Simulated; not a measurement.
Input file:

```yaml
crystal:
  periodic: [false, false, false]
  atoms:
    - {symbol: Ge, position_ang: [0.000000, 0.000000, 0.000000]}
    - {symbol: Ga, position_ang: [0.000000, 0.000000, 2.259000]}
basis:
  gaussian: {orbitals: cc-pVDZ}
magnetization: {spin_polarized: false, initial_magnetization: 3}
correlation: {active_space: {ras: {orbitals: [2, 3, 21], electrons: 7, max_holes: 3, max_particles: 3}, fixed_orbitals: true}}
accuracy: high
```

```sh
$ dft run in.yaml --threads 1 --pin off --events-out ev --progress --plain --max-ram 2393MiB
```

Output:

```
1040 factors; integrals over basis functions are off by at most 4.4e-9 eV
mean field evaluation 1: about -108805.0092 eV, gradient 4.0e0 eV
mean field evaluation 2: about -108805.0637 eV, gradient 4.2e0 eV
mean field evaluation 4: about -108805.3070 eV, gradient 8.0e-1 eV
mean field evaluation 8: about -108805.3181 eV, gradient 9.9e-3 eV
mean field evaluation 16: about -108804.9915 eV, gradient 1.9e0 eV
mean field -108805.31811674 eV, -3998.5216898966 hartree, gradient 4.7e-8 eV, S^2 3.750000; 2 other end points of the search recorded, 0 dependent functions left out
reference -108805.31811674 eV, -3998.5216898966 hartree; 33, 30 occupied and 21, 24 virtual orbitals, 1040 factors
state -108808.70166601 eV, -3998.6460330390 hartree
Total energy: -108808.70166601 eV, -3998.6460330390 hartree
```

Ran on 1 thread of Arm Neoverse V2, shared host: 9.5 s wall, 0.16 GiB peak host memory.
